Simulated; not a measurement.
## Reading a saddle point

A first-order saddle point of CH4FNO, singlet, PBE0-D4/def2-TZVP, with one imaginary mode of 865i cm⁻¹:

H1  (-1.197, -0.530, 0.467)
O2  (-0.539, -1.266, 0.088)
C3  (0.500, -0.614, -0.295)
H4  (1.307, -1.208, -0.723)
N5  (0.566, 0.666, -0.171)
H6  (-0.469, 1.033, 0.331)
F7  (-1.565, 0.779, 0.786)
H8  (1.398, 1.140, -0.483)
(Å)

Basis: def2-TZVPP and def2-QZVPP; cores frozen in the correlated methods. Extrapolation: Hartree–Fock as exp(−7.88 √X), correlation as X^−2.97.

Q: Which contacts change along the imaginary mode, and what lies on either side? (A judgement: the text doesn't fix the answer.)

A: Computed: The step is CH₃NO ([NH][CH][OH]) + HF → CH₃NO ([NH2][CH][O]) + HF, with the molecules in contact on both sides. Shortening one way: H1–F7, N5–H6; lengthening the same way: H1–O2, H6–F7.
```tsv
pair	one side (Å)	saddle (Å)	other side (Å)
H1–F7	1.80	1.40	0.96
N5–H6	1.55	1.21	1.01
H1–O2	0.98	1.06	1.57
H6–F7	0.99	1.21	2.09
```

Q: Which side is lower, and how far does the saddle lie above each? (To be estimated.)

A: The calculation gives: The side with H1–F7, N5–H6 short is lower by 0.422 eV; the saddle lies 0.654 eV above it and 0.232 eV above the other (CCSD(T) at an estimated basis limit (MP2 extrapolated from triple and quadruple zeta, plus CCSD(T) − MP2 in triple zeta); electronic energies).

T1 diagnostic: at most 0.016.

Labels in which every atom is bracketed show which atoms are joined, not bond orders.

For scale, one of the runs: CCSD(T)/def2-TZVPP, 180 basis functions, launched by `dft run in.yaml --threads 2 --pin off --events-out ev --progress --plain --max-ram 4352MiB`. The run took 17 s on 2 CPU threads of an Intel Xeon 6975P-C (shared host), with 2 GiB of host memory at its peak.
